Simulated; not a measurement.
Debugging a ladder of methods at one geometry of C₃H₅NO, SMILES NCC=C=O (the Python package of the program (0.2.0)).

`methods_c3h5no.py`
```python
# -*- coding: utf-8 -*-
"""One geometry of C3H5NO, method by method."""

from pathlib import Path

import dft as az
from ase import Atoms
import numpy as np

params = {
    "basis": "cc-pVDZ",
}

atoms = Atoms(["N", "C", "C", "C", "O", "H", "H", "H", "H", "H"], positions=[
    (0.0607, 0.3417, 1.5591),
    (-0.3096, 0.448, 0.1268),
    (0.3895, -0.6082, -0.6325),
    (0.0162, -1.2161, -1.6594),
    (-0.4867, -1.7811, -2.6197),
    (-0.6252, 1.0133, 2.0572),
    (0.9699, 0.772, 1.7124),
    (-1.3496, 0.3469, -0.0028),
    (-0.0316, 1.4546, -0.2212),
    (1.4495, -0.822, -0.317),
])
system = az.Crystal.molecule_from_ase(atoms)

setup = system.calculation().basis(gaussian=params["basis"]).hubbard("N", "p", u_eff=4.0)

print("functional    E (Ha)        dipole (D)   HOMO (eV)  LUMO (eV)")
for name in ["r2scan", "lda", "hse06", "pbe", "pbe0", "lc_wpbe"]:
    rep = setup.functional(name).forces().orbitals().run(threads=1, pin="off", runs_dir="runs").report
    lines = Path(rep["orbitals_path"]).read_text().splitlines()
    field_of = lambda key: [line.split("=")[1].strip() for line in lines if line.startswith(key)]
    orbitals = [(27.211386 * float(e), s, float(n)) for e, s, n in zip(field_of("Ene="), field_of("Spin="), field_of("Occup="))]
    homo = max(e for e, _, n in orbitals if n > 0.5)
    lumo = min(e for e, _, n in orbitals if n < 0.5)
    dipole = 4.803205 * np.linalg.norm(rep["charge_distribution"]["dipole_moment_e_ang"])
    print(f"{name:10s} {rep['free_energy_ev'] / 27.211386246:14.6f} {dipole:9.3f} {homo:11.3f} {lumo:10.3f}")
```

```console
$ python methods_c3h5no.py
functional    E (Ha)        dipole (D)   HOMO (eV)  LUMO (eV)
Traceback (most recent call last):
  File "methods_c3h5no.py", line 32, in <module>
    rep = setup.functional(name).forces().orbitals().run(threads=1, pin="off", runs_dir="runs").report
          ~~~~~~~~~~~~~~~~~~~~~~~~~~~~~~~~~~~~~~~~~~~~~~^^^^^^^^^^^^^^^^^^^^^^^^^^^^^^^^^^^^^^^
  ...
dft.RefusalError: invalid value for `basis.gaussian`: such a run doesn't read hamiltonian.hubbard; remove what it names
```
(Library frames cut from the traceback.)

Find the fault and give the corrected script.

The fault: a Hubbard U isn't read in a Gaussian basis. The correction:

`methods_c3h5no.py`:
```python
# -*- coding: utf-8 -*-
"""One geometry of C3H5NO, method by method."""

from pathlib import Path

import dft as az
from ase import Atoms
import numpy as np

params = {
    "basis": "cc-pVDZ",
}

atoms = Atoms(["N", "C", "C", "C", "O", "H", "H", "H", "H", "H"], positions=[
    (0.0607, 0.3417, 1.5591),
    (-0.3096, 0.448, 0.1268),
    (0.3895, -0.6082, -0.6325),
    (0.0162, -1.2161, -1.6594),
    (-0.4867, -1.7811, -2.6197),
    (-0.6252, 1.0133, 2.0572),
    (0.9699, 0.772, 1.7124),
    (-1.3496, 0.3469, -0.0028),
    (-0.0316, 1.4546, -0.2212),
    (1.4495, -0.822, -0.317),
])
system = az.Crystal.molecule_from_ase(atoms)

setup = system.calculation().basis(gaussian=params["basis"])

print("functional    E (Ha)        dipole (D)   HOMO (eV)  LUMO (eV)")
for name in ["r2scan", "lda", "hse06", "pbe", "pbe0", "lc_wpbe"]:
    rep = setup.functional(name).forces().orbitals().run(threads=1, pin="off", runs_dir="runs").report
    lines = Path(rep["orbitals_path"]).read_text().splitlines()
    field_of = lambda key: [line.split("=")[1].strip() for line in lines if line.startswith(key)]
    orbitals = [(27.211386 * float(e), s, float(n)) for e, s, n in zip(field_of("Ene="), field_of("Spin="), field_of("Occup="))]
    homo = max(e for e, _, n in orbitals if n > 0.5)
    lumo = min(e for e, _, n in orbitals if n < 0.5)
    dipole = 4.803205 * np.linalg.norm(rep["charge_distribution"]["dipole_moment_e_ang"])
    print(f"{name:10s} {rep['free_energy_ev'] / 27.211386246:14.6f} {dipole:9.3f} {homo:11.3f} {lumo:10.3f}")
```

With that change:

`python methods_c3h5no.py` gives:
```text
functional    E (Ha)        dipole (D)   HOMO (eV)  LUMO (eV)
r2scan        -247.116842     3.074      -5.588     -1.901
lda           -245.168926     3.048      -5.351     -2.256
hse06         -246.956687     3.109      -6.256     -1.385
pbe           -246.957692     2.904      -5.255     -2.050
pbe0          -246.969033     3.109      -6.659     -0.995
lc_wpbe       -247.086756     3.108      -9.342      1.494
```

Notes:
- Total energies depend on the basis set; only differences at equal settings carry meaning.
- The geometry is a force-field or estimated start, not a minimum of this method, and the basis set is short of its limit. A lower total doesn't mark the better method: functionals have no common bound, and MP2 and coupled cluster aren't variational.
- Levels such as HOMO and LUMO are orbital energies: with these approximate functionals they aren't the ionisation energy and electron affinity, and their gap isn't the fundamental gap.
- hse06 follows the composition of plane-wave codes, whose totals differ by tens of mHa, up to about 0.1 Ha, from the form usual in Gaussian-basis programs (wpbeh).
- Finished in 21 s on 1 thread of Arm Neoverse V2, with other jobs on the host, peak memory 0.25 GiB.
